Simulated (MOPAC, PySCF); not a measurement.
C4H6, SMILES `C1=CC1C`, neutral singlet in the gas phase.

Cartesian coordinates (Å):
```xyz
10

C     -1.2709    -0.1374    -0.1638
C      0.1117    -0.2564     0.4436
C      1.1514     0.8166     0.2732
C      1.3552    -0.2629    -0.4020
H     -1.2403     0.4456    -1.0866
H     -1.6851    -1.1220    -0.3985
H     -1.9637     0.3542     0.5249
H      0.1262    -0.8333     1.3703
H      1.4597     1.8118     0.5414
H      1.9558    -0.8162    -1.1024
```
Charge 0, spin multiplicity 1.

All levels are single points at this geometry (B3LYP-D3(BJ)/def2-TZVP); Pople sets use spherical d functions. Orbital energies aren't observables, and empty levels follow the basis.

| level | HOMO (eV) | LUMO (eV) | gap (eV) | dipole (D) | vertical IE, Delta-SCF (eV) |
|---|---|---|---|---|---|
| B3LYP-D3(BJ)/def2-TZVP in PySCF | -7.01 | -0.13 | 6.88 | 0.36 | – |
| B3LYP/3-21G in PySCF | -6.83 | 0.52 | 7.36 | 0.42 | – |
| B3LYP/6-311+G** in PySCF | -7.03 | -0.27 | 6.76 | 0.34 | – |
| PBE/6-31G* in PySCF | -5.77 | -0.41 | 5.37 | 0.39 | 9.29 |
| HF/STO-3G in PySCF | -8.25 | 8.93 | 17.17 | 0.45 | – |
| PM3 in MOPAC | -10.20 | 1.06 | 11.26 | 0.33 | – |
